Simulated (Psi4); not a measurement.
**SiCl (SMILES [Si]Cl) at UB3LYP/6-31G(d) (Cartesian functions)**

Aim: the vertical doublet–quartet gap of SiCl at UB3LYP/6-31G* (Cartesian functions), from 2 runs. 

The calculation is run with Psi4 1.11.

7 further runs of the same task are left out: 5 that didn't finish, 2 set aside as unsound or not needed.

### 1 The molecule

SiCl has 2 atoms, charge 0, and is taken as a doublet. As SMILES, `[Si]Cl`. Geometry: relaxed at PBE0-D4/def2-TZVP.

Bond lengths: Si1–Cl2 2.067 Å.

### 2 Energy and gradient at UB3LYP/6-31G(d) (Cartesian functions)

Input file job.in:

```
memory 2200 mb

molecule geom {
  0 2
  Si
  Cl 1 2.067112
  symmetry c1
}

set {
  basis                6-31G*
  reference            uks
  puream               false
  e_convergence        1e-09
  d_convergence        1e-08
  scf_type             pk
  dft_radial_points    99
  dft_spherical_points 590
  maxiter              100
}

result, w = gradient("b3lyp", return_wfn=True)
oeprop(w, "WIBERG_LOWDIN_INDICES", "QUADRUPOLE", "MULLIKEN_CHARGES", title="B3LYP")
```

On the command line:

```console
$ psi4 job.in job.out -n 1
```

job.out:

```text
[...]
  Running in c1 symmetry.
[...]
  Nuclear repulsion =   60.927601474646757
[...]
  Multiplicity = 2
[...]
  Nalpha       = 16
  Nbeta        = 15
[...]
    Number of basis functions: 38
[...]
   @UKS iter   1:  -749.63675588404249   -2.53267e-01   5.25403e-03 DIIS/ADIIS
[...]
   @UKS iter  10:  -749.66080739429344   -5.34328e-12   6.73705e-09 DIIS
[...]
   @S^2 Observed:                7.530267207E-01
[...]
    Orbital Energies [Eh]
    ---------------------
    Alpha Occupied:
       1A   -101.552821     2A    -66.185562     3A     -9.471727
       4A     -7.231458     5A     -7.228467     6A     -7.227190
       7A     -5.331215     8A     -3.692043     9A     -3.688519
      10A     -3.687777    11A     -0.841000    12A     -0.496288
      13A     -0.357360    14A     -0.355739    15A     -0.333954
      16A     -0.180006
    Alpha Virtual:
      17A     -0.118125    18A     -0.004626    19A      0.150488
      20A      0.227818    21A      0.228591    22A      0.233495
      23A      0.379821    24A      0.441719    25A      0.441910
[...]
  @UKS Final Energy:  -749.66080739429344
   => Energetics <=
    Nuclear Repulsion Energy =             60.9276014746467567
    One-Electron Energy =               -1157.5649388827087023
    Two-Electron Energy =                 386.5398500541728595
    DFT Exchange-Correlation Energy =     -39.5633200404044345
    Empirical Dispersion Energy =           0.0000000000000000
    VV10 Nonlocal Energy =                  0.0000000000000000
    Total Energy =                       -749.6608073942935562
[...]
  -Total Gradient:
     Atom            X                  Y                   Z
    ------   -----------------  -----------------  -----------------
       1        0.000000000000     0.000000000000     0.011330961586
       2        0.000000000000     0.000000000000    -0.011328286743
[...]
 Multipole Moments:
 ------------------------------------------------------------------------------------
     Multipole            Electronic (a.u.)      Nuclear  (a.u.)        Total (a.u.)
 ------------------------------------------------------------------------------------
 L = 1.  Multiply by 2.5417464519 to convert [e a0] to [Debye]
 Dipole X            :         -0.0000000            0.0000000           -0.0000000
 Dipole Y            :          0.0000000            0.0000000            0.0000000
 Dipole Z            :          0.4691565           -0.8660900           -0.3969335
 Magnitude           :                                                    0.3969335
 L = 2.  Multiply by 1.3450342976 to convert [e a0^2] to [Debye ang]
 Quadrupole XX       :        -19.8688490            0.0000000          -19.8688490
 Quadrupole XY       :          1.2869254            0.0000000            1.2869254
[...]
  Mulliken Charges: (a.u.)
   Center  Symbol    Alpha    Beta     Spin     Total
       1    SI     7.36895  6.40421  0.96474  0.22685
       2    CL     8.63105  8.59579  0.03526 -0.22685
   Total alpha = 16.00000, Total beta = 15.00000, Total charge =  0.00000
  Wiberg Bond Indices using Orthogonal Lowdin Orbitals:
  Total Bond Index:
  Irrep: 1 Size: 2 x 2
                 1                   2
[...]
```

Run time: 6.3 s. Hardware: 1 thread of Intel Xeon at 2.70GHz, shared host; peak memory 0.31 GiB.

### 3 The quartet

Input file clsi.inp:

```
memory 2200 MB

molecule {
  0 4
  Si
  Cl 1 R2

  R2 = 2.067112
  symmetry c1
}

set reference uks
set puream false
set e_convergence 1e-09
set d_convergence 1e-08
set scf_type pk
set dft_radial_points 99
set dft_spherical_points 590
set maxiter 100

E, wfn = gradient('b3lyp/6-31G*', return_wfn=True)
oeprop(wfn, 'DIPOLE', 'LOWDIN_CHARGES', 'MULLIKEN_CHARGES')
print_variables()
```

On the command line:

```console
$ psi4 -i clsi.inp -o clsi.out -n 1
```

clsi.out, cut to the lines that bear on the results:

```text
[...]
  Running in c1 symmetry.
[...]
  Nuclear repulsion =   60.927601474646757
[...]
  Multiplicity = 4
[...]
  Nalpha       = 17
  Nbeta        = 14
[...]
    Number of basis functions: 38
[...]
   @UKS iter   1:  -749.52455772326039   -1.41069e-01   4.27580e-03 DIIS/ADIIS
[...]
   @UKS iter  10:  -749.54185500048618   -9.09495e-12   9.04666e-09 DIIS
[...]
   @S^2 Observed:                3.751706016E+00
[...]
  @UKS Final Energy:  -749.54185500048618
   => Energetics <=
    Nuclear Repulsion Energy =             60.9276014746467567
    One-Electron Energy =               -1157.0103782910425707
    Two-Electron Energy =                 386.1080950652779507
    DFT Exchange-Correlation Energy =     -39.5671732493683734
    Empirical Dispersion Energy =           0.0000000000000000
    VV10 Nonlocal Energy =                  0.0000000000000000
    Total Energy =                       -749.5418550004862936
[...]
  -Total Gradient:
     Atom            X                  Y                   Z
    ------   -----------------  -----------------  -----------------
       1       -0.000000000000     0.000000000000     0.011327896345
       2        0.000000000000     0.000000000000    -0.011324708098
[...]
 Multipole Moments:
 ------------------------------------------------------------------------------------
     Multipole            Electronic (a.u.)      Nuclear  (a.u.)        Total (a.u.)
 ------------------------------------------------------------------------------------
 L = 1.  Multiply by 2.5417464519 to convert [e a0] to [Debye]
 Dipole X            :         -0.0000000            0.0000000           -0.0000000
 Dipole Y            :          0.0000000            0.0000000            0.0000000
 Dipole Z            :          0.4339225           -0.8660900           -0.4321675
 Magnitude           :                                                    0.4321675
[...]
  Mulliken Charges: (a.u.)
   Center  Symbol    Alpha    Beta     Spin     Total
       1    SI     8.28401  5.58756  2.69645  0.12843
       2    CL     8.71599  8.41244  0.30355 -0.12843
   Total alpha = 17.00000, Total beta = 14.00000, Total charge =  0.00000
  Lowdin Charges: (a.u.)
   Center  Symbol    Alpha    Beta     Spin     Total
       1    SI     8.29143  5.64803  2.64340  0.06054
       2    CL     8.70857  8.35197  0.35660 -0.06054
  Total alpha = 17.00000, Total beta = 14.00000, Total charge =  0.00000
[...]
```

Wall time 6.3 s (1 thread of Intel Xeon at 2.70GHz, shared host); peak memory 0.31 GiB.

### 4 What came out

At UB3LYP/6-31G* (Cartesian functions):

| quantity | value |
| --- | --- |
| doublet: total energy | -749.66081 Eh |
| doublet: dipole moment | 1.01 D |
| doublet: HOMO energy (highest over α and β) | -4.90 eV |
| doublet: LUMO energy (lowest over α and β) | -3.21 eV |
| doublet: ⟨S²⟩ | 0.753 |
| doublet: largest force on an atom | 0.583 eV/Å |
| quartet: total energy | -749.54186 Eh |
| quartet: dipole moment | 1.10 D |
| quartet: HOMO energy (highest over α and β) | -5.43 eV |
| quartet: ⟨S²⟩ | 3.752 |
| quartet: largest force on an atom | 0.583 eV/Å |
| vertical energy of the quartet above the doublet | 3.237 eV |

In words: At this shape the quartet lies 3.24 eV (75 kcal/mol) above the doublet. The largest force (doublet) is 0.58 eV/Å: the shape isn't a stationary point for this species at this level.
